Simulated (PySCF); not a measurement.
Molecule: `CC(C)=S`, C3H6S.

Geometry (Å), atoms numbered from 1 in this order:
```xyz
10

C    -1.245   -0.162    0.252
C    -0.050    0.348   -0.475
C     1.280   -0.064    0.054
S    -0.190    1.306   -1.779
H    -1.218    0.162    1.293
H    -1.246   -1.253    0.251
H    -2.161    0.196   -0.210
H     2.083    0.358   -0.544
H     1.392    0.266    1.087
H     1.364   -1.151    0.048
```

Frames of a GFN2-xTB Langevin trajectory at 600 K; GIAO PBE0/pcSseg-1 shieldings in PySCF 2.14.0 with density-fitted response routines, gas phase, non-relativistic; equivalent atoms averaged within each frame.

Shifts are taken against calculated references (same method and geometry level): TMS for 13C (σref 186.93) and 1H (σref 31.72); CS2 for 33S (σref 503.73). The references are static minima.

Problem. How do the shifts (ppm) fluctuate along the trajectory?

Solution. 
```
         time (fs)     C2  C1/C3    S4  H5/H6/H7/H8/H9/H10
optimised geometry  272.8   43.7  1023                3.02
               250  262.0   48.3   941                3.51
               425  281.5   48.9  1060                3.63
               625  260.7   47.1   939                3.61
               800  260.5   47.6   952                4.24
              1000  279.7   45.6  1125                3.41
    mean of frames  268.9   47.5  1003                3.68
standard deviation   10.7    1.2    85                0.33
```

5 frames give an uncertainty of the mean of about the standard deviation over 2.2 at best, since frames this close in time may not be independent; classical motion lacks zero-point vibration, and the reference would need the same averaging.

Time and hardware: 6 timed runs behind this (PBE0/pcSseg-1 NMR shielding; inputs of 10 atoms) needed 4.7 to 5 s of wall time each (median 4.8 s), on one thread of Intel Xeon Platinum 8488C (where recorded). Some hosts were shared, so the times are rough.
